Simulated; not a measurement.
Spin states of hydrogen chloride, started from a rough parent molecule geometry. Each multiplicity (1, 3) was relaxed separately, from its own r2SCANh/def2-TZVP geometry; that of the singlet:

```xyz
2

Cl     0.6383     0.0187     0.0054
H     -0.6383    -0.0187    -0.0054
```

Charge 0. Energies are electronic, without zero-point terms. Runs at multiplicity 5 are not shown (unconverged, doubtful or too high), so this orders the listed states alone. The multiplicity alone is fixed; the spatial state is the one that the search reached.

Results with frozen-core CCSD(T)/def2-TZVP (restricted for the singlet, unrestricted otherwise):

```json
[
 {"state": "singlet", "ΔE (kcal/mol)": "0.0", "<S²> of the reference": "0.00", "point group": "C∞v", "bonding": "same bonds", "Hessian": "minimum"},
 {"state": "triplet", "ΔE (kcal/mol)": "101.6", "<S²> of the reference": "2.01", "point group": "C∞v", "bonding": "separated Cl + H (closest contact Cl···H 4.4 Å), [Cl].[H]", "Hessian": "shallow minimum of a very loose contact (lowest mode 28 cm⁻¹)"}
]
```

- singlet: Bonds (Å): Cl1–H2 1.279.
- triplet: Shortest distance (Å): Cl1···H2 4.38.

triplet: Which piece holds the spin is not read from the run.
triplet: Distances between the pieces and their soft modes are only loosely converged.
